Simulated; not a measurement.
Results of r²SCAN-D4 (plane waves, PAW) for 1T (CdI2-type) PdTe₂.

Numerical settings: plane-wave cutoff 560 eV, 18×18×12 k mesh (along the axes of the cell as run), Fermi–Dirac smearing 0.05 eV, scalar-relativistic PAW data made under PBE.

A third-order Birch–Murnaghan fit to the energies gives V0 = 24.570 Å³/atom, B0 = 56.4 GPa, B′ = 9.3.

```tsv
V (Å³/atom)	P (GPa)
23.583	?
24.074	?
24.566	0.010
25.057	?
25.548	?
```

Question: Estimate the withheld pressures from this fit; the answers are the runs' own values.

Answer: 
- 23.583, P (GPa): 2.767
- 24.074, P (GPa): 1.273
- 25.057, P (GPa): -1.019
- 25.548, P (GPa): -1.806

The formula P = (3/2) B0 (x^(7/3) − x^(5/3)) [1 + (3/4)(B′ − 4)(x^(2/3) − 1)] with x = V0/V meets the computed pressures within 0.03 GPa when these rounded values are put in.

Shape and atoms are relaxed at each volume.

Note: the bulk modulus comes from volumes at which shape and atoms were relaxed.

Spin–orbit coupling is not included; it can open a gap where bands touch, and shift volumes and moduli.

Static lattice: no zero-point or thermal effects.

The program is an electronic-structure code.
